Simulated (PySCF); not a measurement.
# [CCl3]+, singlet: computed properties

Level of theory: PySCF, PBE0, basis C def2-TZVP, Cl def2-TZVP (no relativity, density fitting).

The structure is a minimum.

```xyz
4
charge 1 multiplicity 1, angstrom
C     0.0000    0.0000    0.0000
Cl   -0.0001    0.0000    1.6407
Cl    1.4209    0.0000   -0.8203
Cl   -1.4208    0.0000   -0.8204
```

| Property | Result |
| --- | --- |
| Point group | D3h |
| Bond lengths | C–Cl 1.641 Å (×3) |
| Bond angles | Cl–C–Cl 120.0° (×3) |
| Enthalpy at 298.15 K above 0 K | 13.17 kJ/mol |
| Rotational symmetry number | 6 |
| Entropy at 298.15 K and 1 bar | 282.9 J/(mol K) |
| Lowest empty level | -9.97 eV |
| Principal polarisabilities | 27.1, 54.9, 54.9 bohr³ |
| Heat capacity Cp at 298.15 K | 59.1 J/(mol K) |
| Highest occupied level | -15.46 eV |
| Zero-point energy | 23.2 kJ/mol |
| Dipole moment about the centre of mass | 0.00 D |
| Rotational constants | 0.1194, 0.1194, 0.05969 cm⁻¹ |
| Principal quadrupole moments (Buckingham, traceless) about the centre of mass | -7.75, 3.88, 3.88 D Å |

Harmonic modes (masses in u: C 12.000, Cl 34.969):
```
symmetry  ω (cm⁻¹)  IR (km/mol, summed over degenerate members)
      e'       314                                          0.5
    a2''       537                                          0.1
     a1'       564                                          0.0
      e'      1077                                          601
```

In D3h the vibrations span 2e' + a2'' + a1'. The a1' mode carries no infrared intensity, as symmetry demands.

Charges (e):
```csv
atom,Mulliken,Löwdin,polar tensor,Mayer order to C1
C1,0.14,-1.18,1.28,–
"Cl2,3,4",0.29,0.73,-0.09,1.46
```

Mulliken populations on C1: s 3.15, p 2.41, d 0.29, f 0.01.

Outer orbital energies (eV). occupied: -21.00, -21.00, -19.62, -16.66, -16.66, -16.36, -16.36, -15.46; empty: -9.97, -6.55, -4.56, -4.56.

Counting electrons, carbon keeps none of its valence electrons outside its bonds, so the VSEPR class is AX3 and the expected shape is trigonal planar (D3h), as computed.

Other isomers or separated fragments may lie lower.

The final relaxation and frequency run took of the order of 80 core-seconds on a shared host.
